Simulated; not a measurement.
C₆H₆, SMILES C=CC#CC=C, a single point in a Gaussian basis

Run with the Python package of the program (0.2.0).

The script, `run_energy.py`:
```python
# -*- coding: utf-8 -*-
from pathlib import Path

import dft as az
import numpy as np

BASIS_SET = "6-31G"
LEVEL = "mp2"


def main():
    molecule = (
        az.Crystal.molecule()
        .atom("C", [2.4512, 0.7125, -1.1007])
        .atom("C", [1.5188, -0.1591, -1.4687])
        .atom("C", [0.3199, -0.3262, -0.6927])
        .atom("C", [-0.6853, -0.4661, -0.0419])
        .atom("C", [-1.884, -0.6328, 0.7345])
        .atom("C", [-2.0853, 0.081, 1.8365])
        .atom("H", [3.3485, 0.8276, -1.6947])
        .atom("H", [2.3318, 1.3173, -0.2096])
        .atom("H", [1.6579, -0.7533, -2.3625])
        .atom("H", [-2.6278, -1.3499, 0.4123])
        .atom("H", [-1.3535, 0.8042, 2.1767])
        .atom("H", [-2.9923, -0.0552, 2.4109])
    )

    calculation = (
        molecule.calculation()
        .basis(gaussian=BASIS_SET)
        .correlation(LEVEL, electrons="all")
        .forces()
        .orbitals()
    )
    res = calculation.run(runs_dir="c6h6_runs")
    report = res.report

    print("reference energy %16.6f eV" % report["reference_energy_ev"])
    print("total energy     %16.6f eV" % report["free_energy_ev"])
    print("occupied (up, down):", report["n_occupied"], " virtual:", report["n_virtual"], " frozen:", report["n_frozen"])

    print("correlation energy", round(report["free_energy_ev"] - report["reference_energy_ev"], 5), "eV")
    cluster = report["correlation"].get("coupled_cluster")
    if cluster:
        print("cycles", cluster["cycles"], " T1 diagnostic", round(cluster["t1_diagnostic"], 4), " largest double", round(cluster["largest_double"], 4))

    field = report["mean_field"]
    print("<S^2> =", round(abs(field["state"]["spin_squared"]), 4), " relativity:", field["relativity"])
    print("passes:", field["passes"])
    if "symmetry" in field:
        print("occupied orbitals by irrep:", field["symmetry"]["occupied"])

    symbols = [site.symbol for site in molecule.cartesian_sites]
    forces = np.array(report["forces_ev_ang"])
    print("largest force", round(float(np.linalg.norm(forces, axis=1).max()), 4), "eV/A, rms", round(float(np.sqrt((forces ** 2).mean())), 4))

    charges = report["charge_distribution"]
    print("dipole moment", round(4.803205 * float(np.linalg.norm(charges["dipole_moment_e_ang"])), 3), "D")
    print("Mulliken:", [(s, round(q, 3)) for s, q in zip(symbols, charges["mulliken_charges_e"])])

    lines = Path(report["orbitals_path"]).read_text().splitlines()
    field_of = lambda key: [line.split("=")[1].strip() for line in lines if line.startswith(key)]
    orbitals = [(27.211386 * float(e), s, float(n)) for e, s, n in zip(field_of("Ene="), field_of("Spin="), field_of("Occup="))]
    homo = max(e for e, _, n in orbitals if n > 0.5)
    lumo = min(e for e, _, n in orbitals if n < 0.5)
    for e, spin, n in sorted(orbitals):
        if homo - 15 < e < lumo + 5:
            print(f"{spin:6s} {e:10.3f} eV  occupation {n:.0f}")


if __name__ == "__main__":
    main()
```

Output of `python run_energy.py`:
```text
reference energy     -6272.655463 eV
total energy         -6287.147982 eV
occupied (up, down): [21, 21]  virtual: [45, 45]  frozen: 0
correlation energy -14.49252 eV
<S^2> = 0.0  relativity: none
passes: {'evaluations': 11, 'products': 30}
occupied orbitals by irrep: [{'A': 21}, {'A': 21}]
largest force 3.0709 eV/A, rms 0.8778
dipole moment 0.094 D
Mulliken: [('C', -0.272), ('C', 0.052), ('C', -0.24), ('C', -0.24), ('C', 0.052), ('C', -0.273), ('H', 0.136), ('H', 0.149), ('H', 0.175), ('H', 0.175), ('H', 0.149), ('H', 0.136)]
Alpha     -22.918 eV  occupation 2
Alpha     -21.875 eV  occupation 2
Alpha     -18.894 eV  occupation 2
Alpha     -18.365 eV  occupation 2
Alpha     -16.688 eV  occupation 2
Alpha     -16.649 eV  occupation 2
Alpha     -14.595 eV  occupation 2
Alpha     -14.373 eV  occupation 2
Alpha     -13.061 eV  occupation 2
Alpha     -11.047 eV  occupation 2
Alpha     -10.399 eV  occupation 2
Alpha      -8.373 eV  occupation 2
Alpha       2.771 eV  occupation 0
Alpha       5.212 eV  occupation 0
Alpha       5.507 eV  occupation 0
Alpha       7.316 eV  occupation 0
Alpha       7.710 eV  occupation 0
```

The settings weren't tested for convergence. The geometry is a force-field or estimated start, not a minimum of this method, and the basis set is short of its limit. Alpha marks a spatial orbital of a restricted run, filled by both spins. Levels such as HOMO and LUMO are orbital energies: in Hartree-Fock the gap is too wide and the LUMO hangs on the basis. S² is that of the Hartree-Fock reference. Hardware and time: 1.9 s on 1 thread of AMD EPYC 9R45 96-Core Processor (Zen 5) (shared host), peak memory 0.22 GiB.

(A comment or docstring line of the script was reworded after the run, the code is as it ran; lines on the test bed's own set-up are left out of the output.)
